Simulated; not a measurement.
# C2H4FNO: rotation by 120° about the C2–N3 bond, part 4 of 4

Aim: the minimum-energy path and barrier of the rotation by 120° about the C2–N3 bond. The ends are relaxed first, then joined by a nudged elastic band. SMILES of the start: OCN=CF.

RKS PBE/cc-pVDZ. The steps go on from the part before.

## 10. Another band, settings changed

crystal.atoms is end A as relaxed above, and neb.final_atoms is end B, turned to lie on A. With 7 inner images the band has 9 in all. The start path is listed, through a guess of the saddle.

input.yaml

```yaml
crystal:
  periodic: [false, false, false]
  atoms:
    - { symbol: O, position_ang: [-0.171324, 0.350024, 1.963691] }
    - { symbol: C, position_ang: [-0.524732, 0.074294, 0.629824] }
    - { symbol: "N", position_ang: [0.60214, 0.334683, -0.264055] }
    - { symbol: C, position_ang: [0.73088, -0.310794, -1.337805] }
    - { symbol: F, position_ang: [-0.131862, -1.280454, -1.777178] }
    - { symbol: H, position_ang: [0.255639, 1.231195, 1.947003] }
    - { symbol: H, position_ang: [-1.37573, 0.706829, 0.26785] }
    - { symbol: H, position_ang: [-0.856271, -0.985676, 0.605195] }
    - { symbol: H, position_ang: [1.559861, -0.166502, -2.051825] }
basis:
  gaussian: { orbitals: cc-pVDZ }
hamiltonian:
  xc: pbe
neb:
  order_check: false
  images: 7
  f_tol: 0.03
  max_iterations: 60
  max_displacement: 0.02
  optimiser: fire
  final_atoms:
    - { symbol: O, position_ang: [0.11542476, 0.24317049, 1.56735695] }
    - { symbol: C, position_ang: [-0.84316245, -0.10676847, 0.59527434] }
    - { symbol: "N", position_ang: [-0.37568968, -0.57965429, -0.70142694] }
    - { symbol: C, position_ang: [0.72939261, -0.26785573, -1.2078504] }
    - { symbol: F, position_ang: [1.68169721, 0.57173862, -0.642943] }
    - { symbol: H, position_ang: [0.70039345, 0.91424483, 1.16171899] }
    - { symbol: H, position_ang: [-1.56167604, 0.72148454, 0.36155149] }
    - { symbol: H, position_ang: [-1.43998225, -0.92744099, 1.04265319] }
    - { symbol: H, position_ang: [1.08220338, -0.61532, -2.1936346] }
  initial_path:
    images:
      - { positions_ang: [[-0.171324, 0.350024, 1.963691], [-0.524732, 0.074294, 0.629824], [0.60214, 0.334683, -0.264055], [0.73088, -0.310794, -1.337805], [-0.131862, -1.280454, -1.777178], [0.255639, 1.231195, 1.947003], [-1.37573, 0.706829, 0.26785], [-0.856271, -0.985676, 0.605195], [1.559861, -0.166502, -2.051825]] }
      - { positions_ang: [[-0.24642036, 0.47268817, 1.88059907], [-0.51718335, 0.00599754, 0.64198878], [0.64275393, 0.17462758, -0.19916754], [0.73904548, -0.29383179, -1.32316486], [-0.22205277, -0.95932454, -1.80045718], [0.28584849, 1.24058939, 1.83753756], [-1.34881586, 0.52574706, 0.19088155], [-0.81168245, -1.01322636, 0.76174188], [1.5671079, -0.19966805, -2.00725927]] }
      - { positions_ang: [[-0.32151672, 0.59535234, 1.79750714], [-0.5096347, -0.06229892, 0.65415357], [0.68336786, 0.01457217, -0.13428008], [0.74721095, -0.27686958, -1.30852472], [-0.31224354, -0.63819508, -1.82373636], [0.31605797, 1.24998378, 1.72807213], [-1.32190173, 0.34466512, 0.1139131], [-0.76709389, -1.04077673, 0.91828876], [1.57435479, -0.23283409, -1.96269353]] }
      - { positions_ang: [[-0.39661308, 0.71801651, 1.71441521], [-0.50208605, -0.13059538, 0.66631835], [0.72398179, -0.14548325, -0.06939263], [0.75537643, -0.25990737, -1.29388458], [-0.4024343, -0.31706562, -1.84701553], [0.34626746, 1.25937817, 1.61860669], [-1.29498759, 0.16358318, 0.03694464], [-0.72250534, -1.06832709, 1.07483565], [1.58160169, -0.26600014, -1.9181278]] }
      - { positions_ang: [[-0.47170944, 0.84068068, 1.63132328], [-0.4945374, -0.19889185, 0.67848313], [0.76459572, -0.30553866, -0.00450517], [0.7635419, -0.24294517, -1.27924444], [-0.49262507, 0.00406384, -1.87029471], [0.37647694, 1.26877255, 1.50914125], [-1.26807345, -0.01749876, -0.04002381], [-0.67791679, -1.09587745, 1.23138253], [1.58884858, -0.29916619, -1.87356206]] }
      - { positions_ang: [[-0.32492589, 0.69130313, 1.6153317], [-0.58169366, -0.175861, 0.65768093], [0.47952437, -0.37406757, -0.17873561], [0.75500458, -0.24917281, -1.26139593], [0.0509555, 0.14598253, -1.56345678], [0.45745607, 1.18014062, 1.42228569], [-1.3414741, 0.16724707, 0.06037001], [-0.86843315, -1.05376834, 1.18420019], [1.46218728, -0.37820464, -1.9535802]] }
      - { positions_ang: [[-0.17814234, 0.54192558, 1.59934011], [-0.66884993, -0.15283016, 0.63687874], [0.19445302, -0.44259648, -0.35296605], [0.74646726, -0.25540045, -1.24354742], [0.59453607, 0.28790123, -1.25661886], [0.5384352, 1.09150869, 1.33543012], [-1.41487475, 0.35199289, 0.16076384], [-1.05894952, -1.01165922, 1.13701786], [1.33552598, -0.4572431, -2.03359833]] }
      - { positions_ang: [[-0.03135879, 0.39254804, 1.58334853], [-0.75600619, -0.12979931, 0.61607654], [-0.09061833, -0.51112538, -0.5271965], [0.73792994, -0.26162809, -1.22569891], [1.13811664, 0.42981993, -0.94978093], [0.61941432, 1.00287676, 1.24857455], [-1.48827539, 0.53673871, 0.26115766], [-1.24946588, -0.9695501, 1.08983552], [1.20886468, -0.53628155, -2.11361647]] }
      - { positions_ang: [[0.11542476, 0.24317049, 1.56735695], [-0.84316245, -0.10676847, 0.59527434], [-0.37568968, -0.57965429, -0.70142694], [0.72939261, -0.26785573, -1.2078504], [1.68169721, 0.57173862, -0.642943], [0.70039345, 0.91424483, 1.16171899], [-1.56167604, 0.72148454, 0.36155149], [-1.43998225, -0.92744099, 1.04265319], [1.08220338, -0.61532, -2.1936346]] }
```

On the command line:

```console
$ dft run input.yaml --threads 1 --pin off --max-ram 2048MiB --backend cpu --events-out ev --progress --plain --runs-dir out
```

Output:

```text
Warning: RAYON_NUM_THREADS=1 ignored (pool sized by the plan → 1); use --threads N
Engine: dft, aarch64-unknown-linux-gnu
Functional definition: PBE
  parameter kappa = 0.804
  parameter beta = 0.06672455060314922
  exchange = pbe_x(kappa = kappa, mu = beta*pi^2/3)
  correlation = pbe_c(beta = beta)
1061 factors; their error is unknown
mean field evaluation 1: about -8376.5451 eV, gradient 5.8e1 eV
mean field evaluation 2: about -8355.3751 eV, gradient 1.1e2 eV
mean field evaluation 4: about -8383.3556 eV, gradient 9.2e0 eV
mean field evaluation 8: about -8383.5111 eV, gradient 2.0e-1 eV
mean field evaluation 16: about -8383.4592 eV, gradient 3.0e-4 eV
mean field -8383.45917312 eV, -308.0864420993 hartree, gradient 2.2e-5 eV, S^2 0.000000; 0 other end points of the search recorded, 0 dependent functions left out
[... 4 lines left out ...]
mean field -8383.46549776 eV, -308.0866745257 hartree, gradient 4.4e-5 eV, S^2 0.000000; 0 other end points of the search recorded, 0 dependent functions left out
[... 2 lines left out ...]
NEB end point (image 0): max|allowed force component| = 4.048e-3 eV/Å (the criterion of neb.relax_end_points is 1.000e-2)
NEB end point (image 8): max|allowed force component| = 1.082e-2 eV/Å (the criterion of neb.relax_end_points is 1.000e-2)
[... 1 line left out ...]
mean field -8382.83110175 eV, -308.0633609022 hartree, gradient 1.4e-5 eV, S^2 0.000000; 0 other end points of the search recorded, 0 dependent functions left out
[... 4 lines left out ...]
mean field -8382.14166068 eV, -308.0380244102 hartree, gradient 8.6e-6 eV, S^2 0.000000; 0 other end points of the search recorded, 0 dependent functions left out
[... 3 lines left out ...]
mean field -8382.46122365 eV, -308.0497681328 hartree, gradient 1.7e-5 eV, S^2 0.000000; 0 other end points of the search recorded, 0 dependent functions left out
[... 4 lines left out ...]
mean field -8382.83113315 eV, -308.0633620561 hartree, gradient 2.1e-5 eV, S^2 0.000000; 0 other end points of the search recorded, 0 dependent functions left out
[... 4 lines left out ...]
mean field -8360.38436708 eV, -307.2384586181 hartree, gradient 2.0e-5 eV, S^2 0.000000; 0 other end points of the search recorded, 0 dependent functions left out
[... 3 lines left out ...]
mean field -8247.45541949 eV, -303.0883963402 hartree, gradient 6.7e-5 eV, S^2 0.000000; 0 other end points of the search recorded, 0 dependent functions left out
[... 4 lines left out ...]
mean field -8360.08047402 eV, -307.2272907542 hartree, gradient 2.8e-5 eV, S^2 0.000000; 0 other end points of the search recorded, 0 dependent functions left out
[... from here on, the SCF cycles and remarks between the steps are left out, and one step in 2 is shown ...]
NEB iter   1: max|band force component| = 7.526e2 eV/Å  barrier→ = 136.0038 eV  barrier← = 136.0101 eV  Δτ_max = 0.0200 Å  (253 SCF iters)
NEB iter   2: max|band force component| = 5.928e2 eV/Å  barrier→ = 109.9947 eV  barrier← = 110.0010 eV  Δτ_max = 0.0200 Å  (176 SCF iters)
NEB iter   4: max|band force component| = 3.759e2 eV/Å  barrier→ = 73.9381 eV  barrier← = 73.9444 eV  Δτ_max = 0.0200 Å  (175 SCF iters)
NEB iter   6: max|band force component| = 2.455e2 eV/Å  barrier→ = 51.5668 eV  barrier← = 51.5731 eV  Δτ_max = 0.0200 Å  (177 SCF iters)
NEB iter   8: max|band force component| = 1.646e2 eV/Å  barrier→ = 37.2548 eV  barrier← = 37.2611 eV  Δτ_max = 0.0200 Å  (172 SCF iters)
NEB iter  10: max|band force component| = 1.135e2 eV/Å  barrier→ = 27.7865 eV  barrier← = 27.7928 eV  Δτ_max = 0.0200 Å  (182 SCF iters)
NEB iter  12: max|band force component| = 8.030e1 eV/Å  barrier→ = 21.2934 eV  barrier← = 21.2997 eV  Δτ_max = 0.0200 Å  (186 SCF iters)
NEB iter  14: max|band force component| = 5.808e1 eV/Å  barrier→ = 16.6811 eV  barrier← = 16.6874 eV  Δτ_max = 0.0200 Å  (195 SCF iters)
NEB iter  16: max|band force component| = 4.279e1 eV/Å  barrier→ = 13.2936 eV  barrier← = 13.2999 eV  Δτ_max = 0.0200 Å  (195 SCF iters)
NEB iter  18: max|band force component| = 3.201e1 eV/Å  barrier→ = 10.7221 eV  barrier← = 10.7284 eV  Δτ_max = 0.0200 Å  (221 SCF iters)
NEB iter  20: max|band force component| = 2.423e1 eV/Å  barrier→ = 8.7017 eV  barrier← = 8.7080 eV  Δτ_max = 0.0200 Å  (222 SCF iters)
NEB iter  22: max|band force component| = 1.847e1 eV/Å  barrier→ = 7.0582 eV  barrier← = 7.0645 eV  Δτ_max = 0.0200 Å  (222 SCF iters)
NEB iter  24: max|band force component| = 1.411e1 eV/Å  barrier→ = 5.6794 eV  barrier← = 5.6858 eV  Δτ_max = 0.0200 Å  (221 SCF iters)
NEB iter  26: max|band force component| = 1.107e1 eV/Å  barrier→ = 4.4958 eV  barrier← = 4.5021 eV  Δτ_max = 0.0200 Å  (221 SCF iters)
NEB iter  28: max|band force component| = 9.369e0 eV/Å  barrier→ = 3.4778 eV  barrier← = 3.4842 eV  Δτ_max = 0.0200 Å  (220 SCF iters)
NEB iter  30: max|band force component| = 7.805e0 eV/Å  barrier→ = 2.6609 eV  barrier← = 2.6672 eV  Δτ_max = 0.0200 Å  (222 SCF iters)
NEB iter  32: max|band force component| = 6.317e0 eV/Å  barrier→ = 2.0002 eV  barrier← = 2.0066 eV  Δτ_max = 0.0200 Å  (222 SCF iters)
NEB iter  34: max|band force component| = 4.852e0 eV/Å  barrier→ = 1.4622 eV  barrier← = 1.4685 eV  Δτ_max = 0.0200 Å  (223 SCF iters)
NEB iter  36: max|band force component| = 3.385e0 eV/Å  barrier→ = 1.0288 eV  barrier← = 1.0352 eV  Δτ_max = 0.0200 Å  (223 SCF iters)
NEB iter  38: max|band force component| = 1.929e0 eV/Å  barrier→ = 0.6893 eV  barrier← = 0.6956 eV  Δτ_max = 0.0200 Å  (225 SCF iters)
NEB iter  40: max|band force component| = 1.101e0 eV/Å  barrier→ = 0.4314 eV  barrier← = 0.4377 eV  Δτ_max = 0.0187 Å  (227 SCF iters)
NEB iter  42: max|band force component| = 6.097e-1 eV/Å  barrier→ = 0.2931 eV  barrier← = 0.2995 eV  Δτ_max = 0.0122 Å  (229 SCF iters)
NEB iter  44: max|band force component| = 3.835e-1 eV/Å  barrier→ = 0.2225 eV  barrier← = 0.2288 eV  CI = image 6  Δτ_max = 0.0072 Å  (227 SCF iters)
NEB iter  46: max|band force component| = 3.008e-1 eV/Å  barrier→ = 0.1893 eV  barrier← = 0.1957 eV  CI = image 6  Δτ_max = 0.0182 Å  (219 SCF iters)
NEB iter  48: max|band force component| = 2.341e-1 eV/Å  barrier→ = 0.1590 eV  barrier← = 0.1653 eV  CI = image 5  Δτ_max = 0.0048 Å  (226 SCF iters)
NEB iter  50: max|band force component| = 1.724e-1 eV/Å  barrier→ = 0.1555 eV  barrier← = 0.1618 eV  CI = image 5  Δτ_max = 0.0128 Å  (210 SCF iters)
NEB iter  52: max|band force component| = 1.246e-1 eV/Å  barrier→ = 0.1485 eV  barrier← = 0.1549 eV  CI = image 5  Δτ_max = 0.0159 Å  (220 SCF iters)
NEB iter  54: max|band force component| = 1.567e-1 eV/Å  barrier→ = 0.1395 eV  barrier← = 0.1458 eV  CI = image 5  Δτ_max = 0.0169 Å  (225 SCF iters)
NEB iter  56: max|band force component| = 3.380e-1 eV/Å  barrier→ = 0.1317 eV  barrier← = 0.1380 eV  CI = image 4  Δτ_max = 0.0200 Å  (222 SCF iters)
NEB iter  58: max|band force component| = 2.478e-1 eV/Å  barrier→ = 0.1298 eV  barrier← = 0.1362 eV  CI = image 4  Δτ_max = 0.0200 Å  (174 SCF iters)
NEB iter  60: max|band force component| = 2.145e-1 eV/Å  barrier→ = 0.1284 eV  barrier← = 0.1347 eV  CI = image 4  Δτ_max = 0.0067 Å  (185 SCF iters)
[...]
this run last wrote the band of iteration 60 to <dir>
Error: NEB band did not converge after 60 iterations: max|band force component| = 2.14e-1 eV/Å (threshold 3.0e-2); raise `neb.max_iterations` in a new run, which can start from the last band evaluated (`neb.initial_path`, with `crystal.atoms` and `neb.final_atoms` set to its first and last images), add images, or start from endpoints closer to local minima. Where this run's directory can be resumed (`checkpoint.write`), a resume goes on for up to `neb.max_iterations` more; to start a new run from the last band, take its images' positions from the `neb_iteration` event of iteration 60 (`data.images[].positions_ang`), in the event stream of the run that computed that iteration (not this run's, if it was resumed behind it). With `checkpoint.write`, `steps/00-neb/state/checkpoint.json` in the run directory holds the last saved band, under `neb.evaluated.images[].positions_ang` (a band under a hybrid functional on support functions is neither saved nor resumed: `neb.initial_path` says where its path is): check the last entry of `neb.iterations` there, which is earlier than 60 if that iteration was not saved or its write failed. If the band's step has no `state` directory and holds `state.next`, a write was cut short, and the file is under `state.next` instead (behind a loss of power it can be under `state.prev`)
this run wrote the band of iteration 60 to <dir> as well, whether or not its events were kept: a new run's `neb.initial_path` can list its `images[].positions_ang`
a run's events are kept only if it was started with --events-out <file>, and are in that file
```

It took 17 min on 1 thread of Arm Neoverse V1, shared host; peak memory 0.13 GiB.

## 11. What the band shows

The run ended unconverged after 60 band iterations. The table shows its last band, which is no minimum-energy path. The 7 inner images lie between the fixed ends 0 and 8. Energy is taken from image 0, and the path length is the program's own coordinate along the band.

| image | path (Å) | energy (eV) | dihedral O1–C2–N3–C4 (°) | band force (eV/Å) |
| --- | --- | --- | --- | --- |
| 0 | 0.000 | 0.0000 | 151 | - |
| 1 | 0.554 | 0.0127 | 174 | 0.029 |
| 2 | 1.112 | 0.0374 | -163 | 0.033 |
| 3 | 1.671 | 0.0770 | -140 | 0.029 |
| 4* | 2.229 | 0.1284 | -120 | 0.061 |
| 5 | 2.849 | 0.1226 | -106 | 0.156 |
| 6 | 3.520 | 0.1211 | -83 | 0.214 |
| 7 | 4.223 | 0.0404 | -56 | 0.054 |
| 8 | 4.926 | -0.0063 | -27 | - |

The star marks the climbing image.

image, energy (eV) and a bar:
```
        0      0.000 #
        1      0.013 ####
        2      0.037 ##########
        3      0.077 ###################
        4      0.128 ##############################
        5      0.123 #############################
        6      0.121 ############################
        7      0.040 ##########
        8     -0.006
```

## 12. Summary of results

The summary covers parts 1 to 4.

```
                                quantity                                         value
                                   end A                      14 moves, 0.448 eV lower
                                   end B                      13 moves, 0.726 eV lower
            first band: barrier forwards                                      0.126 eV
           first band: barrier backwards                                      0.133 eV
first band: second end relative to first                                     -0.006 eV
               first band: highest image                         5 of 0 to 8, climbing
             first band: band iterations                                            19
              imaginary modes at the top                                      90i cm⁻¹
                             second band  not converged, 60 iterations, 7 inner images
             time, first and second band                            5.8 min and 17 min
                              third band  not converged, 60 iterations, 7 inner images
              time, first and third band                            5.8 min and 17 min
```

In the first band: the barrier from the first end is 0.13 eV, 5 times kT at 300 K; with a typical attempt rate of 10^13 per second that is roughly 10^11 events a second. The two ends lie within 7 meV of each other. The listed dihedral goes from 151° at end A through -93° at the highest image to -27° at end B; the relaxed ends differ by 178° in it rather than the 120° set up, and other torsions can move along the band as well. One imaginary mode, as a first-order saddle point has. As for the second band: its ends are the typed geometries, not minima, so its barrier counts from a strained start. As for the third band: the largest step an iteration is set far from the usual value. Zero-point energy and entropy are left out.
